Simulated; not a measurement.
in.yaml

```yaml
crystal:
  periodic: [false, false, false]
  atoms:
    - {symbol: N, position_ang: [0.037120, 0.413354, -0.702068]}
    - {symbol: N, position_ang: [0.037120, 0.113354, -0.702068]}
    - {symbol: H, position_ang: [0.264295, -0.877911, 1.006689]}
    - {symbol: H, position_ang: [0.114744, 0.754473, 1.146717]}
    - {symbol: H, position_ang: [-0.110541, -0.806284, -1.180114]}
basis:
  gaussian: {orbitals: 6-31G, point_charges: [{charge: -1.00, position_ang: [4.478, 0.801, -0.015]}]}
magnetization: {spin_polarized: false, initial_magnetization: 1}
correlation: {method: fic_mrcisd_q_relaxed, electrons: valence, active_space: {window: {electrons: 9, orbitals: 7}, states: [{multiplicity: 2, weights: [1, 1, 0.5, 0.5]}]}}
```

```sh
$ dft run in.yaml --threads 1 --pin off --events-out ev --progress --plain --max-ram 2393MiB
```

(1) How does this run end?

Results:

(1) Converged. The input was made wrong on purpose (atoms on top of each other), so the run isn't a sound calculation of what was asked.
```
554 factors; integrals over basis functions are off by at most 2.6e-7 eV
mean field evaluation 1: about -2404.3616 eV, gradient 3.2e1 eV
mean field evaluation 2: about -2404.4912 eV, gradient 3.2e1 eV
mean field evaluation 4: about -2406.5309 eV, gradient 1.5e0 eV
mean field evaluation 8: about -2406.5444 eV, gradient 1.8e-1 eV
a density is far from that of the atoms, so the factors are made again for it
577 factors; integrals over basis functions are off by at most 2.4e-7 eV
mean field evaluation 16: about -2406.3839 eV, gradient 6.5e-4 eV
mean field evaluation 32: about -2406.5458 eV, gradient 1.8e-5 eV
mean field -2406.54580792 eV, -88.4389272256 hartree, gradient 4.2e-6 eV, S^2 0.750000; 1 other end points of the search recorded, 0 dependent functions left out
reference -2406.54580792 eV, -88.4389272256 hartree; 9, 8 occupied and 15, 16 virtual orbitals, 577 factors
state -2407.02296041 eV, -88.4564622564 hartree
state -2402.26135321 eV, -88.2814764192 hartree
state -2401.37521449 eV, -88.2489114219 hartree
state -2400.07240309 eV, -88.2010339862 hartree
contracted CI cycle   1: correlation -0.00000000 eV, -0.0000000000 hartree, residual 1.81e1 eV
contracted CI cycle   2: correlation -2.72732851 eV, -0.1002274742 hartree, residual 2.94e0 eV
contracted CI cycle   3: correlation -2.83874450 eV, -0.1043219363 hartree, residual 8.18e-1 eV
contracted CI cycle   4: correlation -2.84722042 eV, -0.1046334206 hartree, residual 2.95e-1 eV
...
state -2407.02296041 eV, -88.4564622564 hartree; corrected -2409.99045634 eV, -88.5655157201 hartree
...
state -2402.26135321 eV, -88.2814764192 hartree; corrected -2405.63516043 eV, -88.4054615477 hartree
...
state -2401.37521449 eV, -88.2489114219 hartree; corrected -2405.05223932 eV, -88.3840395921 hartree
...
contracted CI cycle 177: correlation -3.02773301 eV, -0.1112671360 hartree, residual 1.97e-3 eV
contracted CI cycle 178: correlation -3.02773330 eV, -0.1112671465 hartree, residual 4.43e-3 eV
contracted CI cycle 179: correlation -3.02773613 eV, -0.1112672504 hartree, residual 3.83e-2 eV
contracted CI cycle 180: correlation -3.02773436 eV, -0.1112671855 hartree, residual 2.34e-2 eV
contracted CI cycle 181: correlation -3.02773267 eV, -0.1112671234 hartree, residual 9.97e-3 eV
contracted CI cycle 182: correlation -3.02773299 eV, -0.1112671352 hartree, residual 8.61e-4 eV
contracted CI cycle 183: correlation -3.02773302 eV, -0.1112671360 hartree, residual 8.42e-4 eV
contracted CI cycle 184: correlation -3.02773304 eV, -0.1112671370 hartree, residual 1.30e-3 eV
contracted CI cycle 185: correlation -3.02773306 eV, -0.1112671376 hartree, residual 1.06e-3 eV
contracted CI cycle 186: correlation -3.02773305 eV, -0.1112671375 hartree, residual 5.22e-4 eV
state -2400.07240309 eV, -88.2010339862 hartree; corrected -2403.42763132 eV, -88.3243363494 hartree
Total energy: -2406.62185070 eV, -88.4417217462 hartree
```
The total printed last is the weighted mean of the 4 states, 3.369 eV above the lowest of them, and is no single state's energy.

Cost: the run behind this (5 atoms in its input) needed 18 s (wall time) on one thread of AMD EPYC 7B13. The host was shared, and the program was a development build.
